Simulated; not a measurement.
# SiH4 (triplet): trial inputs and their diagnosis at distance Si1–H2 = 4.124 Å

3 inputs are run for SiH4 (triplet) as typed; the log has to tell whether the result can be used and what must change.

Computed with an electronic-structure code, Gaussian basis. Level: the settings change from run to run.

19 further runs of the same task are left out: 12 that didn't finish, 7 set aside as unsound or not needed.

## 1. What is computed

The geometry derives from a PBE0/def2-TZVP stationary point (not a proven minimum). One bond is set to the value named and the two fragments are kept rigid.

5 atoms, charge 0, spin multiplicity 3.

Atoms are counted from 1 here; the program's logs count them from 0.

Bond lengths: Si1–H3 1.529 Å, Si1–H4 1.529 Å, Si1–H5 1.529 Å. Angles: H3–Si1–H4 180.0°, H3–Si1–H5 90.0°, H4–Si1–H5 90.0°.

## 2. Try 1

Contents of in.yaml:

```yaml
crystal:
  periodic: [false, false, false]
  atoms:
    - {symbol: Si, position_ang: [0.000614, -0.057778, -0.057377]}
    - {symbol: H, position_ang: [-0.030465, 2.868384, 2.848477]}
    - {symbol: H, position_ang: [-0.015883, -1.135410, 1.027610]}
    - {symbol: H, position_ang: [0.017111, 1.019854, -1.142364]}
    - {symbol: H, position_ang: [0.012139, -1.142885, -1.134953]}
basis:
  gaussian: {orbitals: cc-pVDZ, point_charges: [{charge: -1.00, position_ang: [4.356, -0.496, 0.740]}]}
correlation: {method: fic_mrcisd_q, electrons: valence, active_space: {window: {electrons: 4, orbitals: 4}}}
scf: {lower_state_search: light}
magnetization: {spin_polarized: true, initial_magnetization: 2}
```

The run is started by

```sh
$ dft run in.yaml --threads 1 --pin off --events-out ev --progress --plain --max-ram 2393MiB
```

The program printed:

```text
Error: invalid value for `correlation.active_space`: it starts from restricted Hartree–Fock orbitals; set hamiltonian.xc: hf without magnetization.spin_polarized
```

It took 0.03 s on 1 thread of Arm Neoverse V1, shared host.

Diagnosis: The run was refused. An active space is asked on unrestricted orbitals. Cure: drop spin_polarized: true.

## 3. Try 2

Contents of in.yaml:

```yaml
crystal:
  periodic: [false, false, false]
  atoms:
    - {symbol: Si, position_ang: [0.000614, -0.057778, -0.057377]}
    - {symbol: H, position_ang: [-0.030465, 2.868384, 2.848477]}
    - {symbol: H, position_ang: [-0.015883, -1.135410, 1.027610]}
    - {symbol: H, position_ang: [0.017111, 1.019854, -1.142364]}
    - {symbol: H, position_ang: [0.012139, -1.142885, -1.134953]}
basis:
  gaussian: {orbitals: def2-SVP, fitting: {mean_field: def2-universal-jkfit}}
magnetization: {spin_polarized: false, initial_magnetization: 2}
correlation: {active_space: {window: {electrons: 4, orbitals: 4}, places: [1, 2]}}
```

Same command.

The program printed:

```text
Error: invalid value for `correlation.active_space`: name one of window, places and ras
```

It took 0.03 s on 1 thread of Arm Neoverse V1, shared host.

**Diagnosis.** The run was refused. The active space is defined twice. To mend it, keep one definition.

## 4. Try 3

Contents of in.yaml:

```yaml
crystal:
  periodic: [false, false, false]
  atoms:
    - {symbol: Si, position_ang: [0.000614, -0.057778, -0.057377]}
    - {symbol: H, position_ang: [-0.030465, 2.868384, 2.848477]}
    - {symbol: H, position_ang: [-0.015883, -1.135410, 1.027610]}
    - {symbol: H, position_ang: [0.017111, 1.019854, -1.142364]}
    - {symbol: H, position_ang: [0.012139, -1.142885, -1.134953]}
basis:
  gaussian: {orbitals: 6-31G}
magnetization: {spin_polarized: false, initial_magnetization: 2}
correlation: {method: mp4, electrons: valence}
scf: {lower_state_search: off}
```

Launched as before.

The program printed:

```text
Error: YAML parse error: error: line 12 column 23: unknown variant `mp4`, expected one of mp2, rpa, ccsd, ccsd_t, bccd, bccd_t, ccsdt, ccsdt_q, ccsdt_q_b, ccsdtq, fci, sc_nevpt2, fic_nevpt4_sd, fic_mrcisd_q, fic_mrcisd_q_relaxed
  --> <input>:12:23
   |
10 |   gaussian: {orbitals: 6-31G}
11 | magnetization: {spin_polarized: false, initial_magnetization: 2}
12 | correlation: {method: mp4, electrons: valence}
   |                       ^ unknown variant `mp4`, expected one of mp2, rpa, ccsd, ccsd_t, bccd, bccd_t, ccsdt, ccsdt_q, ccsdt_q_b, ccsdtq, fci, sc_nevpt2, fic_nevpt4_sd, fic_mrcisd_q, fic_mrcisd_q_relaxed
13 | scf: {lower_state_search: off}
   |
```

Wall time 0.03 s (1 thread of Arm Neoverse V1, shared host).

Diagnosis: The run was refused. The method's name isn't one that the program knows. Cure: name one from the list in the message.

## 5. Summary

```
try                  level    ended                                               cause    time
  1  MRCISD+Q(4,4)/cc-pVDZ  refused   an active space is asked on unrestricted orbitals  0.03 s
  2   CASSCF(4,4)/def2-SVP  refused                   the active space is defined twice  0.03 s
  3            'mp4'/6-31G  refused  the method's name isn't one that the program knows  0.03 s
```

3 refused.
